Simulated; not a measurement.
## hcp Ru

The numbers are results of PBE (plane waves, PAW), not measurements.

Numerical settings: plane-wave cutoff 500 eV, 20×14×1 k mesh (along the axes of the cell as run), Fermi–Dirac smearing 0.1 eV, scalar-relativistic PAW data made under PBE.

Cell: relaxed at this level.

| Property | Result |
|---|---|
| surface energy of the (10-10) face | 3.62 J/m² |
| work function of the (10-10) face | 4.23 eV |

The slab of 12 atoms is relaxed and unreconstructed.
